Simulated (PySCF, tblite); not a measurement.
# C4H11N: protonation, NMR shifts

Wanted: protonation, NMR shifts for C4H11N (`CCN(C)C`).

Computed with tblite 0.8.0 and PySCF 2.14.0 and routines of our own; the level stands in each step. Atoms count from 0.

## (1) The system as given

16 atoms, charge 0, multiplicity 1; geometry from: start built from the parent or by distance geometry.

## (2) Geometry optimisation with GFN2-xTB

The job: settings as JSON, then the geometry in Å.

```
{"job": {"kind": "relax", "xc": "GFN2-xTB", "basis": "xTB"}, "charge": 0, "multiplicity": 1}
C      1.568300    -0.789300     0.073000
C      0.805500     0.258600    -0.793800
N     -0.544300     0.559900    -0.373600
C     -1.462300    -0.564000    -0.504400
C     -0.649300     1.173000     0.958600
H      1.038600    -1.756500     0.052900
H      1.650800    -0.452700     1.107300
H      2.574700    -0.921600    -0.310700
H      1.411300     1.171000    -0.778600
H      0.803900    -0.095700    -1.807900
H     -1.242400    -1.364800     0.242500
H     -1.419600    -1.024900    -1.486300
H     -2.509300    -0.260400    -0.315500
H     -0.374600     0.478600     1.741500
H      0.003800     2.067600     1.015900
H     -1.670300     1.539100     1.156200
```

On the command line:

```bash
OMP_NUM_THREADS=1 python redox_run.py task.json out
```

This one command runs all jobs of the session in turn.

The log of the run:

```text
step      E/eV     max force
  0    -464.91152    1.258
  1    -464.96472    0.373
  2    -464.97781    0.289
  3    -464.99220    0.331
  4    -465.00370    0.305
  5    -465.01019    0.213
  6    -465.01270    0.122
  7    -465.01393    0.086
  8    -465.01448    0.056
  9    -465.01473    0.046
 10    -465.01493    0.044
 11    -465.01518    0.050
 12    -465.01546    0.053
 13    -465.01573    0.036
 14    -465.01599    0.036
 15    -465.01626    0.039
 16    -465.01650    0.048
 17    -465.01664    0.031
 18    -465.01671    0.023
 19    -465.01677    0.022
 20    -465.01686    0.034
 21    -465.01697    0.037
 22    -465.01708    0.026
 23    -465.01716    0.030
 24    -465.01725    0.028
 25    -465.01733    0.027
 26    -465.01739    0.018
 27    -465.01743    0.014
 28    -465.01745    0.011
 29    -465.01748    0.018
 30    -465.01752    0.018
 31    -465.01756    0.017
 32    -465.01759    0.019
 33    -465.01763    0.016
 34    -465.01767    0.019
 35    -465.01772    0.019
 36    -465.01776    0.018
 37    -465.01779    0.017
 38    -465.01781    0.013
 39    -465.01782    0.009
```

Step by step: (not every step is listed)

```
step  energy from step 0 (eV)  largest force (eV/Å)
   0                   0.0000                1.2580
   1                  -0.0532                0.3730
   2                  -0.0663                0.2891
   3                  -0.0807                0.3313
   4                  -0.0922                0.3053
   5                  -0.0987                0.2133
   6                  -0.1012                0.1219
   7                  -0.1024                0.0861
   8                  -0.1030                0.0560
  10                  -0.1034                0.0439
  12                  -0.1039                0.0529
  14                  -0.1045                0.0363
  16                  -0.1050                0.0481
  18                  -0.1052                0.0233
  20                  -0.1053                0.0341
  22                  -0.1056                0.0257
  24                  -0.1057                0.0280
  26                  -0.1059                0.0181
  28                  -0.1059                0.0114
  30                  -0.1060                0.0182
  32                  -0.1061                0.0188
  34                  -0.1062                0.0189
  35                  -0.1062                0.0192
  36                  -0.1062                0.0177
  37                  -0.1063                0.0166
  38                  -0.1063                0.0133
  39                  -0.1063                0.0093
```

Close pairs (by a distance rule), those that changed most:

```
  bond  before (Å)  after (Å)  change (Å)
 C0–C1       1.559      1.534      -0.026
 N2–C4       1.470      1.446      -0.025
C4–H14       1.109      1.089      -0.020
 C1–H9       1.074      1.094      +0.020
C4–H13       1.082      1.101      +0.019
C3–H10       1.117      1.101      -0.016
C3–H12       1.106      1.090      -0.016
 C0–H5       1.103      1.087      -0.016
```

The end geometry stands in the next job.

## (3) Harmonic vibrations with GFN2-xTB

The job: settings as JSON, then the geometry in Å.

```
{"job": {"kind": "ir", "xc": "GFN2-xTB", "basis": "xTB"}, "charge": 0, "multiplicity": 1}
C      1.577125    -0.786611     0.063869
C      0.807673     0.248780    -0.765451
N     -0.550239     0.541517    -0.349920
C     -1.458640    -0.576438    -0.472950
C     -0.647540     1.166592     0.950041
H      1.073881    -1.750060     0.044873
H      1.674389    -0.461955     1.096823
H      2.573695    -0.913549    -0.350602
H      1.357414     1.194880    -0.752690
H      0.757528    -0.094018    -1.803330
H     -1.288654    -1.366373     0.274653
H     -1.363247    -1.009269    -1.467479
H     -2.478442    -0.210121    -0.350604
H     -0.428555     0.483125     1.784930
H      0.041371     2.008540     0.996235
H     -1.662957     1.542850     1.078780
```

The log of the run:

```text
mode    cm-1     km/mol
  1      90.1      0.13
  2     195.2      0.16
  3     227.6      0.15
  4     244.4      0.06
  5     261.8      4.04
  6     402.1      3.76
  7     424.7      0.21
  8     488.0      9.21
  9     817.6      6.15
 10     824.9     10.74
 11     976.9      7.78
 12    1041.2      1.96
 13    1054.3     13.93
 14    1076.0      3.42
 15    1088.6      6.69
 16    1091.7     33.64
 17    1151.2     10.70
 18    1222.3      6.19
 19    1284.3     11.73
 20    1319.0      4.19
 21    1338.1     20.19
 22    1397.8      7.99
 23    1412.1      2.30
 24    1422.5      0.97
 25    1479.1      1.11
 26    1482.8      2.78
 27    1492.6      5.32
 28    1493.4      5.39
 29    1502.3      2.74
 30    1511.0      1.18
 31    1511.3      0.57
 32    2845.0     20.10
 33    2852.8    155.68
 34    2944.5     45.92
 35    2954.4     47.24
 36    2995.1      1.14
 37    2999.3     82.79
 38    3017.5     52.44
 39    3017.8     27.52
 40    3039.6     49.30
 41    3040.7     56.35
 42    3046.3     23.20
ZPE 383.273  H(298)-E 403.904  G(298)-E 305.421 kJ/mol  S 330.31 J/(mol K)
```

Which atoms move in the most intense modes:

```
cm⁻¹  km/mol                      atoms
1092    33.6           C1 20 %, H7 12 %
2853   155.7         H10 55 %, H13 38 %
2944    45.9           H8 51 %, H9 39 %
2954    47.2           H9 54 %, H8 42 %
2999    82.8         H12 50 %, H15 43 %
3018    52.4                   H14 86 %
3040    49.3  H7 48 %, H5 25 %, H6 17 %
3041    56.4           H6 51 %, H5 39 %
```

## (4) Optimising the geometry at PBE0-D3(BJ)/def2-SVP

The job, as its differences from that of step 3:

```diff
@@ -1,2 +1,2 @@
-{"job": {"kind": "ir", "xc": "GFN2-xTB", "basis": "xTB"}, "charge": 0, "multiplicity": 1}
+{"job": {"xc": "PBE0", "basis": "def2-SVP", "d3": "d3bj", "grid": 1, "kind": "geom"}, "charge": 0, "multiplicity": 1}
 C      1.577125    -0.786611     0.063869
```

The log of the run:

```text
step   0  E = -213.37568808  max force = 0.013769
step   1  E = -213.37723346  max force = 0.002449
step   2  E = -213.37726819  max force = 0.000154
step   3  E = -213.37726855  max force = 0.000074
optimisation converged
```

It took 16 s on 1 thread of Arm Neoverse V2, shared host; peak memory 0.51 GiB.

Along the way:

```
step  energy from step 0 (eV)  largest force component (eV/Å)
   0                   0.0000                          0.7080
   1                  -0.0421                          0.1259
   2                  -0.0430                          0.0079
   3                  -0.0430                          0.0038
```

Close pairs (by a distance rule), those that changed most:

```
  bond  before (Å)  after (Å)  change (Å)
 C0–H6       1.087      1.101      +0.014
 C0–H7       1.087      1.101      +0.014
 C0–H5       1.087      1.101      +0.014
C3–H10       1.101      1.114      +0.013
C4–H13       1.101      1.114      +0.013
C3–H11       1.089      1.102      +0.013
C4–H14       1.089      1.102      +0.013
C3–H12       1.090      1.102      +0.012
```

The final coordinates are the input of the step that follows.

```
                         at the end point                value
  point group (found at 0.08 Å tolerance)                   Cs
rotational constants (GHz, main isotopes)  6.735, 3.935, 3.169
                        dipole moment (D)                 0.50
```

## (5) Harmonic vibrations (C₄H₁₁N): PBE0-D3(BJ)/def2-SVP

The job: settings as JSON, then the geometry in Å.

```
{"job": {"xc": "PBE0", "basis": "def2-SVP", "d3": "d3bj", "grid": 2, "kind": "hessian"}, "charge": 0, "multiplicity": 1}
C      1.581330    -0.807234     0.077138
C      0.815193     0.225650    -0.748959
N     -0.538794     0.523157    -0.333974
C     -1.468800    -0.562371    -0.486031
C     -0.647456     1.192008     0.933685
H      1.082189    -1.788718     0.070445
H      1.689613    -0.493285     1.127018
H      2.593844    -0.949441    -0.330648
H      1.378634     1.175141    -0.754067
H      0.776359    -0.108769    -1.800535
H     -1.327734    -1.397141     0.237663
H     -1.391935    -0.985334    -1.500283
H     -2.499573    -0.194188    -0.356380
H     -0.414067     0.552674     1.815320
H      0.032134     2.058517     0.962188
H     -1.673786     1.569367     1.071926
```

The log of the run:

```text
coarse grid: 12232 points
cycle   1  E = -213.3191001155  dE =  2.333e-01  |g| = 3.205e-01  |ddm| = 3.709e+00
cycle   2  E = -213.3172398508  dE =  1.860e-03  |g| = 3.464e-01  |ddm| = 8.561e-01
cycle   3  E = -213.3490262357  dE = -3.179e-02  |g| = 4.227e-02  |ddm| = 4.468e-01
cycle   4  E = -213.3493117370  dE = -2.855e-04  |g| = 2.013e-02  |ddm| = 5.614e-02
cycle   5  E = -213.3493936030  dE = -8.187e-05  |g| = 4.923e-03  |ddm| = 2.233e-02
cycle   6  E = -213.3493987743  dE = -5.171e-06  |g| = 6.395e-04  |ddm| = 5.883e-03
final grid: 114920 points
cycle   7  E = -213.3772447321  dE = -2.620e-05  |g| = 7.956e-03  |ddm| = 2.695e-02
cycle   8  E = -213.3772393199  dE =  5.412e-06  |g| = 9.195e-03  |ddm| = 1.880e-02
cycle   9  E = -213.3772618347  dE = -2.251e-05  |g| = 6.197e-04  |ddm| = 1.054e-02
cycle  10  E = -213.3772619102  dE = -7.549e-08  |g| = 1.783e-04  |ddm| = 7.044e-04
cycle  11  E = -213.3772619166  dE = -6.389e-09  |g| = 3.031e-05  |ddm| = 1.840e-04
cycle  12  E = -213.3772619168  dE = -1.903e-10  |g| = 1.046e-05  |ddm| = 4.739e-05
cycle  13  E = -213.3772619168  dE = -2.734e-11  |g| = 1.760e-06  |ddm| = 1.150e-05
converged SCF energy = -213.3772619168

mode    cm-1
  1     110.2
  2     230.0
  3     232.6
  4     250.6
  5     256.2
  6     394.9
  7     431.7
  8     485.0
  9     786.3
 10     813.2
 11     961.3
 12    1072.8
 13    1075.4
 14    1106.0
 15    1114.9
 16    1118.9
 17    1177.1
 18    1263.4
 19    1339.9
 20    1365.1
 21    1388.2
 22    1396.1
 23    1422.3
 24    1438.6
 25    1449.1
 26    1451.3
 27    1462.4
 28    1467.5
 29    1484.6
 30    1485.8
 31    1499.5
 32    2941.2
 33    2949.9
 34    3042.4
 35    3056.6
 36    3078.0
 37    3078.9
 38    3092.7
 39    3135.3
 40    3136.2
 41    3151.6
 42    3152.1
ZPE 390.855  H(298)-E 411.215  G(298)-E 313.346 kJ/mol  S 328.25 J/(mol K)
```

Run time: 4.3 min. Hardware: 1 thread of Arm Neoverse V2, shared host; peak memory 1.8 GiB.

Zero-point energy 390.86 kJ/mol (xTB gave 383.27).

## (6) Single point (C4H11N): wB97X-D3(BJ)/def2-TZVP

Geometry: PBE0-D3(BJ)/def2-SVP.

The job, as its differences from that of step 5:

```diff
@@ -1,2 +1,2 @@
-{"job": {"xc": "PBE0", "basis": "def2-SVP", "d3": "d3bj", "grid": 2, "kind": "hessian"}, "charge": 0, "multiplicity": 1}
+{"job": {"kind": "sp", "xc": "wB97X", "basis": "def2-TZVP", "d3": "d3bj", "grid": 2}, "charge": 0, "multiplicity": 1}
 C      1.581330    -0.807234     0.077138
```

The log of the run:

```text
coarse grid: 12232 points
cycle   1  E = -213.9790180930  dE =  4.893e-01  |g| = 2.473e-01  |ddm| = 2.575e+00
cycle   2  E = -213.9923589352  dE = -1.334e-02  |g| = 1.318e-01  |ddm| = 3.037e-01
cycle   3  E = -213.9954450432  dE = -3.086e-03  |g| = 5.028e-02  |ddm| = 1.112e-01
cycle   4  E = -213.9959453028  dE = -5.003e-04  |g| = 1.097e-02  |ddm| = 4.440e-02
cycle   5  E = -213.9959737509  dE = -2.845e-05  |g| = 3.073e-03  |ddm| = 1.237e-02
cycle   6  E = -213.9959764801  dE = -2.729e-06  |g| = 6.846e-04  |ddm| = 4.785e-03
final grid: 114920 points
cycle   7  E = -213.9788222610  dE = -5.081e-05  |g| = 3.085e-03  |ddm| = 3.459e-02
cycle   8  E = -213.9788237793  dE = -1.518e-06  |g| = 1.989e-03  |ddm| = 5.368e-03
cycle   9  E = -213.9788246521  dE = -8.728e-07  |g| = 2.304e-04  |ddm| = 1.272e-03
cycle  10  E = -213.9788246729  dE = -2.074e-08  |g| = 7.536e-05  |ddm| = 6.176e-04
cycle  11  E = -213.9788246744  dE = -1.531e-09  |g| = 3.076e-05  |ddm| = 1.248e-04
converged SCF energy = -213.9788246744
```

It took 14 s on 1 thread of Arm Neoverse V2, shared host; peak memory 0.74 GiB.

The fields below are evaluated on a grid from the run's orbitals.

Frontier orbitals at wB97X/def2-TZVP, with the share of their density that lies nearest to each atom:

```
orbital  energy (eV)                                              lies on
   HOMO        -8.32                     N2 60 %; H10, H13 about 7 % each
   LUMO         2.92  4 H atoms about 10 % each; 7 H atoms about 7 % each
```

ELF in a plane through or near 5 of the atoms.

Ten even steps from ' ' (0.00) to '@' (1.00):
```
                                                        
                                                        
                                                        
                            ::====..                    
                          --**%%##--                    
                          ==##@@%%++--==##++::          
                          ::++%%##++##@@@@@@##          
        ..----::..::::..    ::==**::@@@@@@@@@@..        
        ##@@@@##++==++==....--##++++%%@@@@@@**          
      ::@@@@@@@@##==**%%====**####--::::::..            
      ::@@@@@@@@##==**%%====**####--::::::..            
        ##@@@@##++==++==....--##++++%%@@@@@@++          
        ..----::..::::      ::==##--@@@@@@@@@@..        
                          ::++%%##++##@@@@@@##          
                          ==##@@%%==--==##++::          
                          --##%%##--..                  
                            ::==--..                    
                                                        
                                                        
                                                        
```
The map spans 10.8 Å across and 9.4 Å up, centred on the molecule. Atoms in the plane (x, y in Å): C3 (1.1, -1.2), C4 (1.1, 1.2), H7 (-2.8, 0.0), H12 (2.2, -1.2), H15 (2.2, 1.2).

On the surface of density 0.002 e/bohr³ the electrostatic potential runs from -1.31 V near N2 to 0.59 V near H11.

(Part 1 of 4 ends here.)
